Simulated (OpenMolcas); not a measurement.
# BH2Cl (SMILES BCl), step by step

Wanted: a single-point energy (HF/ANO-R0), then a single-point energy (CASSCF(2,2)/ANO-R1), then the energy along one coordinate (CASPT2(2,2)/ANO-R1), then an energy scan (SC-NEVPT2(2,2)/ANO-R1), then the energy along one coordinate (MC-PDFT[tPBE](2,2)/ANO-R1) of BH2Cl. 

Program for the calculation: OpenMolcas 26.06.

## 1. The molecule

The species is BH2Cl (4 atoms), meant as a singlet with charge 0. As SMILES, `BCl`. The shape is that of a PBE0-D4/def2-TZVP optimisation.

Bond lengths: B1–Cl2 1.733 Å, B1–H3 1.190 Å, B1–H4 1.190 Å. Angles: Cl2–B1–H3 118.1°, Cl2–B1–H4 118.1°, H3–B1–H4 123.7°.

## 2. The energy at HF/ANO-R0 (sfX2C) (run 1)

The input, mol.xyz:

```xyz
4

B     -0.116700     0.021700    -0.075300
Cl     1.365000    -0.395300     0.721200
H     -1.106200    -0.559500     0.240400
H     -0.086600     0.872800    -0.906600
```

The input, step1.inp:

```
* BClH2 Hartree-Fock

&gateway
 coord = mol.xyz
 basis = ANO-R0
 group = NoSym

&seward

&scf
 prorbitals = 0

&localisation
 occupied
 freeze
 pipek-mezey

&localisation
 fileorb = $Project.LocOrb
 virtual
 pipek-mezey
```

The run is started by

```bash
export MOLCAS_MEM=1860
pymolcas step1.inp > step1.log
```

Standard output:

```text
--- Start Module: gateway ---
[...]
--- Stop Module: gateway /rc=_RC_ALL_IS_WELL_ ---
[...]
      Basis functions           16
[...]
       Convergence after   9 Iterations
[...]
::    Total SCF energy                               -486.5168058366
[...]
      Total spin, S                                     0.0000000000
[...]
      Total electronic charge=   24.000000
      Total            charge=   -0.000000
[...]
      Dipole Moment (debye):
      Origin of the operator (angstrom)=    0.9427   -0.2765    0.4942
                   X=  4.9396E-01               Y= -1.3889E-01               Z=  2.6540E-01           Total=  5.7768E-01
      Quadrupole Moment (debye*angstrom):
[...]
--- Start Module: localisation ---
[...]
--- Stop Module: localisation /rc=_RC_ALL_IS_WELL_ ---
--- Start Module: localisation ---
[...]
--- Stop Module: localisation /rc=_RC_ALL_IS_WELL_ ---
[...]
```

It took 2.2 s on 1 thread of Arm Neoverse V1, shared host; peak memory 0.37 GiB.

## 3. A single-point energy at CASSCF(2,2)/ANO-R1 (sfX2C) (run 2)

mol.xyz is that of step 2.

The input, step2.inp:

```
>>> EXPORT MOLCAS_PRINT=2

&gateway
  coord
  mol.xyz
  basis
  ANO-R0
  group
  NoSym

&seward

&rasscf
  fileorb
  $CurrDir/step1.LocOrb
  alter
  2
  1 9 12
  1 13 14
  spin
  1
  nactel
  2 0 0
  inactive
  11
  ras2
  2
  orblisting
  Nothing
>>> COPY $Project.RunFile RUNFIL1
>>> COPY $Project.RasOrb INPORB

&gateway
  coord
  mol.xyz
  basis
  ANO-R1
  group
  NoSym

&seward
>>> COPY $Project.RunFile RUNFIL2

&expbas

&rasscf
  fileorb
  $Project.ExpOrb
  spin
  1
  nactel
  2 0 0
  inactive
  11
  ras2
  2
  orblisting
  Nothing
  orbappear
  Compact
```

The run is started by

```bash
export MOLCAS_MEM=1860
pymolcas step2.inp > step2.log
```

Standard output:

```text
--- Start Module: gateway ---
[...]
--- Stop Module: gateway /rc=_RC_ALL_IS_WELL_ ---
[...]
      Basis functions           16
[...]
      Number of active orbitals                  2
[...]
      Spin quantum number                      0.0
[...]
      Active orbitals                            2
[...]
      Number of CSFs                             3
[...]
      Number of root(s) required                 1
[...]
      Convergence after 11 iterations
[...]
      printout of CI-coefficients larger than  0.05 for root  1
      energy=    -486.524608
      conf/sym  11     Coeff  Weight
             1  20   0.99654 0.99310
             3  02  -0.08307 0.00690
      Natural orbitals and occupation numbers for root  1
      sym 1:   1.986199   0.013801
      ************************************************************************************************************************
      *                                                    Final results                                                     *
[...]
::    RASSCF root number  1 Total energy:   -486.52460804
[...]
      Basis functions           42
[...]
--- Start Module: expbas ---
[...]
--- Stop Module: expbas /rc=_RC_ALL_IS_WELL_ ---
--- Start Module: rasscf ---
[...]
      Convergence after 15 iterations
[...]
      Natural orbitals and occupation numbers for root  1
      sym 1:   1.984260   0.015740
      ************************************************************************************************************************
      *                                                    Final results                                                     *
[...]
::    RASSCF root number  1 Total energy:   -486.82522424
[...]
      Total electronic charge=   24.000000
      Total            charge=   -0.000000
[...]
      Dipole Moment (debye):
      Origin of the operator (angstrom)=    0.9427   -0.2765    0.4942
                   X= -7.1743E-01               Y=  1.9028E-01               Z= -3.7421E-01           Total=  8.3123E-01
      Quadrupole Moment (debye*angstrom):
[...]
--- Stop Module: rasscf /rc=_RC_ALL_IS_WELL_ ---
[...]
```

Run time: 5.4 s. Hardware: 1 thread of Arm Neoverse V1, shared host; peak memory 0.41 GiB.

## 4. An energy scan at CASPT2(2,2)/ANO-R1 (sfX2C, ipea shift 0.25 Eh, pt2 variant SS) (run 3)

The input, step3.inp:

```
>>> EXPORT MOLCAS_PRINT=2
>>> COPY $CurrDir/step2.RasOrb $Project.RasOrb
>>> ForEach K in (1, 2, 3, 4, 5, 6, 7, 8, 9)
&GATEWAY
Coord
$CurrDir/point$K.xyz
Basis
ANO-R1
Group
NoSym
&SEWARD
&RASSCF
FileOrb
$Project.RasOrb
Spin
1
Nactel
2 0 0
Inactive
11
Ras2
2
OrbListing
Nothing
OrbAppear
Compact
&CASPT2
Imaginary
0.2
Frozen
6
>>> EndDo
```

The run is started by

```bash
export MOLCAS_MEM=1860
pymolcas step3.inp > step3.log
```

Standard output:

```text
[...]
      Basis functions           42
[...]
      Number of active orbitals                  2
[...]
      Spin quantum number                      0.0
[...]
      Active orbitals                            2
[...]
      Number of CSFs                             3
[...]
      Number of root(s) required                 1
[...]
      Convergence after 10 iterations
[...]
      Natural orbitals and occupation numbers for root  1
      sym 1:   1.989095   0.010905
      ************************************************************************************************************************
      *                                                    Final results                                                     *
[...]
::    RASSCF root number  1 Total energy:   -486.81477435
[...]
::    CASPT2 Root  1     Total energy:   -487.03165669
[...]
      Convergence after  9 iterations
[...]
      Natural orbitals and occupation numbers for root  1
      sym 1:   1.984269   0.015731
      ************************************************************************************************************************
      *                                                    Final results                                                     *
[...]
      Convergence after 10 iterations
[...]
      Natural orbitals and occupation numbers for root  1
      sym 1:   1.869004   0.130996
      ************************************************************************************************************************
      *                                                    Final results                                                     *
[...]
      Convergence after  9 iterations
[...]
      Natural orbitals and occupation numbers for root  1
      sym 1:   1.742205   0.257795
      ************************************************************************************************************************
      *                                                    Final results                                                     *
[...]
      Convergence after  9 iterations
[...]
      Natural orbitals and occupation numbers for root  1
      sym 1:   1.509177   0.490823
      ************************************************************************************************************************
      *                                                    Final results                                                     *
[...]
::    RASSCF root number  1 Total energy:   -486.67880988
[...]
::    CASPT2 Root  1     Total energy:   -486.88669804
[...]
      Convergence after  9 iterations
[...]
::    RASSCF root number  1 Total energy:   -486.66823519
[...]
::    CASPT2 Root  1     Total energy:   -486.87436949
[...]
```

It took 27 s on 1 thread of Arm Neoverse V1, shared host; peak memory 0.41 GiB.

The scan, from its lowest point:

| H3–B1 (Å) | energy (kJ/mol) |
| --- | --- |
| 1.071 | 25.6 |
| 1.190 | 0.0 |
| 1.309 | 11.0 |
| 1.488 | 61.1 |
| 1.726 | 147.8 |
| 2.023 | 249.2 |
| 2.380 | 339.4 |
| 2.856 | 406.2 |
| 3.571 | 438.6 |

## 5. An energy scan at SC-NEVPT2(2,2)/ANO-R1 (sfX2C, pt2 variant SC-NEVPT2) (run 4)

The input, step4.inp:

```
>>> COPY $CurrDir/step2.RasOrb $Project.RasOrb
>>> ForEach K in (1, 2, 3, 4, 5, 6, 7, 8, 9)

&GATEWAY
 Coord
 $CurrDir/point$K.xyz
 Basis
 ANO-R1
 Group
 NoSym

&SEWARD

&RASSCF
 FileOrb
 $Project.RasOrb
 Spin
 1
 Nactel
 2 0 0
 Inactive
 11
 Ras2
 2
 OrbListing
 Nothing
 OrbAppear
 Compact

&CASPT2
 SC-NEVPT2
 Frozen
 6
>>> EndDo
```

The run is started by

```bash
export MOLCAS_MEM=1860
pymolcas step4.inp > step4.log
```

Standard output:

```text
[...]
      Basis functions           42
[...]
      Number of active orbitals                  2
[...]
      Spin quantum number                      0.0
[...]
      Active orbitals                            2
[...]
      Number of CSFs                             3
[...]
      Number of root(s) required                 1
[...]
      Convergence after 10 iterations
[...]
      printout of CI-coefficients larger than  0.05 for root  1
      energy=    -486.814774
      conf/sym  11     Coeff  Weight
             1  20   0.99727 0.99455
             3  02  -0.07384 0.00545
      Natural orbitals and occupation numbers for root  1
      sym 1:   1.989095   0.010905
      ************************************************************************************************************************
      *                                                    Final results                                                     *
[...]
::    RASSCF root number  1 Total energy:   -486.81477435
[...]
      E2 (Variational):          -0.2126947473
[...]
::    SC-NEVPT2 Root  1     Total energy:   -487.02745652
[...]
      Convergence after  9 iterations
[...]
      Natural orbitals and occupation numbers for root  1
      sym 1:   1.984269   0.015731
      ************************************************************************************************************************
      *                                                    Final results                                                     *
[...]
      Convergence after 10 iterations
[...]
      Natural orbitals and occupation numbers for root  1
      sym 1:   1.869004   0.130996
      ************************************************************************************************************************
      *                                                    Final results                                                     *
[...]
      Convergence after  9 iterations
[...]
      Natural orbitals and occupation numbers for root  1
      sym 1:   1.742205   0.257795
      ************************************************************************************************************************
      *                                                    Final results                                                     *
[...]
      Convergence after  9 iterations
[...]
::    RASSCF root number  1 Total energy:   -486.67880988
[...]
::    SC-NEVPT2 Root  1     Total energy:   -486.88442745
[...]
      Convergence after  9 iterations
[...]
::    RASSCF root number  1 Total energy:   -486.66823519
[...]
      E2 (Variational):          -0.2042245992
[...]
      Reference weight:           0.91991
[...]
::    SC-NEVPT2 Root  1     Total energy:   -486.87245979
[...]
```

Run time: 27 s. Hardware: 1 thread of Arm Neoverse V1, shared host; peak memory 0.41 GiB.

The scan, from its lowest point:

| H3–B1 (Å) | energy (kJ/mol) |
| --- | --- |
| 1.071 | 26.5 |
| 1.190 | 0.0 |
| 1.309 | 10.3 |
| 1.488 | 59.6 |
| 1.726 | 145.4 |
| 2.023 | 246.0 |
| 2.380 | 335.9 |
| 2.856 | 402.0 |
| 3.571 | 433.5 |

## 6. The energy along one coordinate at MC-PDFT[tPBE](2,2)/ANO-R1 (sfX2C) (run 5)

The input, step5.input:

```
* BClH2 MC-PDFT
>>> EXPORT MOLCAS_PRINT=2
>>> COPY $CurrDir/step2.RasOrb $Project.RasOrb
>>> ForEach K in (1, 2, 3, 4, 5, 6, 7, 8, 9)

&gateway
  coord = $CurrDir/point$K.xyz
  basis = ANO-R1
  group = NoSym

&seward

&rasscf
  fileorb = $Project.RasOrb
  spin = 1
  nactel = 2 0 0
  inactive = 11
  ras2 = 2
  orblisting = Nothing
  orbappear = Compact

&mcpdft
  ksdft = T:PBE
>>> EndDo
```

The run is started by

```bash
export MOLCAS_MEM=1860
pymolcas step5.input > step5.log
```

Standard output:

```text
--- Start Module: gateway ---
[...]
      Basis functions           42
[...]
      Number of active orbitals                  2
[...]
      Spin quantum number                      0.0
[...]
      Active orbitals                            2
[...]
      Number of CSFs                             3
[...]
      Number of root(s) required                 1
[...]
      Convergence after 10 iterations
[...]
      printout of CI-coefficients larger than  0.05 for root  1
      energy=    -486.814774
      conf/sym  11     Coeff  Weight
             1  20   0.99727 0.99455
             3  02  -0.07384 0.00545
      Natural orbitals and occupation numbers for root  1
      sym 1:   1.989095   0.010905
      ************************************************************************************************************************
      *                                                    Final results                                                     *
[...]
::    RASSCF root number  1 Total energy:   -486.81477435
[...]
::    MCPDFT root number  1 Total energy:   -487.45505148
[...]
      Convergence after  9 iterations
[...]
      Natural orbitals and occupation numbers for root  1
      sym 1:   1.984269   0.015731
      ************************************************************************************************************************
      *                                                    Final results                                                     *
[...]
      Convergence after 10 iterations
[...]
      Natural orbitals and occupation numbers for root  1
      sym 1:   1.869004   0.130996
      ************************************************************************************************************************
      *                                                    Final results                                                     *
[...]
      Convergence after  9 iterations
[...]
      Natural orbitals and occupation numbers for root  1
      sym 1:   1.742205   0.257795
      ************************************************************************************************************************
      *                                                    Final results                                                     *
[...]
      Convergence after  9 iterations
[...]
::    RASSCF root number  1 Total energy:   -486.67880988
[...]
::    MCPDFT root number  1 Total energy:   -487.30582683
[...]
      Convergence after  9 iterations
[...]
::    RASSCF root number  1 Total energy:   -486.66823519
[...]
      Total electronic charge=   24.000000
      Total            charge=   -0.000000
[...]
::    MCPDFT root number  1 Total energy:   -487.29238517
[...]
```

Run time: 29 s. Hardware: 1 thread of Arm Neoverse V1, shared host; peak memory 0.41 GiB.

The scan, from its lowest point:

| H3–B1 (Å) | energy (kJ/mol) |
| --- | --- |
| 1.071 | 26.1 |
| 1.190 | 0.0 |
| 1.309 | 10.0 |
| 1.488 | 58.5 |
| 1.726 | 144.0 |
| 2.023 | 246.7 |
| 2.380 | 342.6 |
| 2.856 | 417.9 |
| 3.571 | 453.2 |

## 7. What came out

| quantity | value |
| --- | --- |
| run 1, HF/ANO-R0: total energy | -486.51681 Eh |
| run 1, HF/ANO-R0: dipole moment | 0.58 D |
| run 1, HF/ANO-R0: HOMO energy | -12.15 eV |
| run 1, HF/ANO-R0: LUMO energy | 0.81 eV |
| run 1, HF/ANO-R0: HOMO–LUMO gap | 12.96 eV |
| run 2, CASSCF(2,2)/ANO-R1: total energy | -486.82522 Eh |
| run 2, CASSCF(2,2)/ANO-R1: dipole moment (CASSCF density) | 0.83 D |
| run 3, CASPT2(2,2)/ANO-R1: lowest energy of the scan | -487.04143 Eh |
| run 4, SC-NEVPT2(2,2)/ANO-R1: lowest energy of the scan | -487.03755 Eh |
| run 5, MC-PDFT[tPBE](2,2)/ANO-R1: lowest energy of the scan | -487.46499 Eh |

**Reading.** Mulliken charges (run 1, HF/ANO-R0) run from -0.40 on B1 to +0.18 on H3; they depend strongly on the basis. Mulliken charges (run 2, CASSCF(2,2)/ANO-R1) run from -0.12 on Cl2 to +0.07 on H3.
